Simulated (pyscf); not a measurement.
`[NH2]` [doublet] + `[H]` [doublet] → `[H][H]` + `[NH]` [triplet], a hydrogen abstraction (triplet surface; H–N broken, H–H formed). Structures and frequencies: ωB97X-D3(BJ)/def2-SVP in PySCF. Energies in eV from the separated reactants.

Small-basis levels: PySCF, no dispersion term, spherical d functions. AM1 to PM7: differences of heats of formation from MOPAC, which are fitted to 298 K values and so differ in kind from electronic energies by zero-point and thermal terms. GFN2-xTB: tblite. Open shells are spin-unrestricted. 

```tsv
level	barrier	reaction energy
HF/STO-3G	0.10	-2.00
MP2/6-31G*	0.66	-0.37
SVWN5/6-31G*	-0.30	-0.21
B3LYP/LANL2DZ	-0.12	-0.78
B3LYP/def2-SVP	0.00	-0.45
GFN2-xTB	0.07	+0.34
PM6	-0.51	-1.74
ωB97M-D3(BJ)/def2-TZVP	0.24	-0.44
```

Against the last row the barrier runs from -0.75 (PM6) to +0.42 eV (MP2/6-31G*). At SVWN5/6-31G*, B3LYP/LANL2DZ, GFN2-xTB, PM6 this geometry lies under one side, so the entry may be no barrier of that level: it is a single point on another level's saddle. ωB97M-D3(BJ)/def2-TZVP has limits of its own. NH₂• + H• also meet on a surface of lower spin, which isn't treated here. This is the saddle that the search found; another between the same sides may lie lower. The angle at the transferred H is 163°.
